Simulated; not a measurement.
Stretching the Li1–H2 bond in LiH (multiplicity 1 held). Energies count from the point at 1.591 Å.


Active spaces are followed from rest. Full CI gives the lowest state of the spin. Levels need not reach the same state.

Frozen-core correlation.

Run with an electronic-structure code (Gaussian orbitals). Values without a source in brackets are computed.

Task: What is the computed energy at R = 6.363 Å (SC-NEVPT2 on CASSCF(2,2)/cc-pVDZ)?

Result: 2.09 eV

Task: What energy at R = 6.363 Å does FCI/cc-pVDZ give?

Result: 2.25 eV

The program is a first-principles code.
